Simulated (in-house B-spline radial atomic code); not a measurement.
**Removing the outer electron from species of like outer shells: Ne to Rn**

All numbers come from an all-electron radial atomic-structure program (B-spline basis), all electrons, at the radial basis limit: mean fields, RPA and GW scalar-relativistic (one-electron X2C; non-relativistic for the lightest neutral atoms and singly charged ions), without spin-orbit coupling, Breit or QED terms, open shells spin-polarised at highest spin; Brueckner, CI + MBPT and self-energy runs four-component with Breit and QED terms. References are NIST's ionisation energies. They run between lowest fine-structure levels, which the runs without spin-orbit coupling average over.

Columns: (a) minus the highest r2SCAN level; (b) G0W0 on PBE0; (c) minus the highest Hartree-Fock level; (d) G0W0 on Hartree-Fock; (e) Dirac-Fock + self-energy with TDHF screening. Each gives computed minus reference, in eV; a star marks a semi-empirical reference. Species are left out where the tabulated value is theory, is uncertain by more than 0.12 eV, or (13 ions, such as In⁴⁺, Te⁴⁺ and Bi⁴⁺) lies off its series for all methods alike, which flatters the means a little. The TDHF-screened form was chosen among four for its agreement on 13 closed-shell atoms.

```tsv
species	configuration	reference (eV)	(a)	(b)	(c)	(d)	(e)
Ne	[He] 2s2 2p6	21.56	-7.58	-0.37	+1.58	+0.38	+0.01
Ar	[Ne] 3s2 3p6	15.76	?	?	?	?	?
Kr	[Ar] 3d10 4s2 4p6	14.00	-4.35	+0.21	+0.24	+0.65	+0.03
Xe	[Kr] 4d10 5s2 5p6	12.13	-3.54	+0.47	+0.29	+0.89	+0.08
Rn	[Xe] 4f14 5d10 6s2 6p6	10.75	-2.68	+1.17	+0.89	+1.53	+0.04
```

Q: What are the differences for Ar?

A: (a) -5.05; (b) -0.02; (c) +0.30; (d) +0.53; (e) +0.03 eV.

Q: How do the methods rank over these species?

A: Mean absolute differences: Dirac-Fock + self-energy with TDHF screening 0.04 eV; G0W0 on PBE0 0.45 eV; minus the highest Hartree-Fock level 0.66 eV; G0W0 on Hartree-Fock 0.80 eV; minus the highest r2SCAN level 4.64 eV. One-signed throughout: minus the highest r2SCAN level (too low), minus the highest Hartree-Fock level (too high), G0W0 on Hartree-Fock (too high), Dirac-Fock + self-energy with TDHF screening (too high). Levels of semilocal functionals lie too high since their potentials lack the −1/r tail; exact exchange restores part of it.

Timing: 43 timed runs behind this needed 1 s to 5.7 min of wall time each (median 3.3 s), on one thread of AMD EPYC 9R45 (Zen 5) or Arm Neoverse N1 (where recorded). Some hosts were shared, so the times are rough.
